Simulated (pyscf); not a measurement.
Two of the elementary routes open to H₂N–SiH(NH₂)–NH₂ in the gas phase (singlet surface):
A. HN=Si(NH₂)–NH₂ + H₂ (H–N, H–Si broken; H–H formed)
B. NH₃ + H₂N–Si:–NH₂ [singlet] (N–Si, H–Si broken; H–N formed)

Single points on ωB97X-D3(BJ)/def2-SVP structures (PySCF, gas phase).

**Question.** Rank the routes by free-energy barrier at 1200 K, lowest first, for ωB97M-D3(BJ)/def2-TZVP energies (ideal gas, 1 atm, RRHO with modes under 100 cm⁻¹ raised to 100, one conformer, R ln 2 for chiral ones without a mode under 150 cm⁻¹).

**Answer.** A (2.82 eV), B (3.15 eV)

Route A is the fastest of these, ahead of the next by 0.33 eV. The most stable products are those of B (ΔG = +0.25 eV), whose barrier is 0.33 eV higher: the kinetic and the thermodynamic product differ. At 298 K A is still the fastest. B: On the product side the descent ends in an adduct with a N–Si contact, 0.23 eV under the separated species and 1.71 eV under the saddle at ωB97X-D3(BJ)/def2-TZVP. Only these two routes are compared: loss of NH₃ to HN=SiH–NH₂, not ranked here, has a saddle lower in electronic energy than either (ωB97X-D3(BJ)/def2-SVP); each barrier is that of the saddle found, and lower ones may exist.
